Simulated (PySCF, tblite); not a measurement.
Isomers of C5H9O (doublet state), one GFN2-xTB conformer each. Single-point energies are computed at B3LYP/pcH-1 (PySCF, gas phase, no added dispersion term), electronic only. GFN2-xTB treats the open shell by occupation alone, and not every SCF solution was tested for stability.

**Question.** Rank them by B3LYP/pcH-1 energy, lowest first (kcal/mol).
A. `[CH2:1][C@H:2]([OH:3])[CH2:4][CH:5]=[CH2:6]` (doublet state) with H–C1–C2–O3 24° and -164°, C1–C2–O3–H -55°, C1–C2–C4–C5 -179°, C2–C4–C5–C6 -112°
B. `[CH3:1][O:2][CH2:3][C@H:4]1[CH:5][CH2:6]1` (doublet state) with C1–O2–C3–C4 180°, O2–C3–C4–C5 -155°
C. `[CH3:1][CH2:2][CH2:3][CH:4][CH:5]=[O:6]` (doublet state) with C1–C2–C3–C4 178°, C2–C3–C4–C5 143°, C3–C4–C5–O6 -3°

**Answer.** C (0.0), A (30.1), B (50.7).

As drawn, the highest has a three-membered ring, which the lowest lacks. GFN2-xTB itself gives, in the same order: 0.0, 29.2, 33.9. Both levels put the same isomer lowest; measured from each level's own lowest isomer, the values differ by up to 16.8 kcal/mol (COC[C@H]1[CH]C1: 33.9 against 50.7).

**Question.** What happens when harmonic zero-point energies from GFN2-xTB frequencies are added?

**Answer.** 
```json
{"SMILES": "CCC[CH]C=O", "ZPE (kcal/mol)": "78.8", "electronic (kcal/mol)": "0.0", "with ZPE (kcal/mol)": "0.0"}
{"SMILES": "[CH2][C@H](O)CC=C", "ZPE (kcal/mol)": "77.0", "electronic (kcal/mol)": "30.1", "with ZPE (kcal/mol)": "28.3"}
{"SMILES": "COC[C@H]1[CH]C1", "ZPE (kcal/mol)": "78.4", "electronic (kcal/mol)": "50.7", "with ZPE (kcal/mol)": "50.4"}
```

The zero-point energies span 1.8 kcal/mol. The order is unchanged.

Wall times with 15 atoms in the input: PySCF (3 runs), 60 to 86 s each. They ran on one thread of Arm Neoverse N1 or Intel Xeon at 2.5 GHz. Each time covers all that its run computed. The hosts were shared with other jobs, which can slow a run.
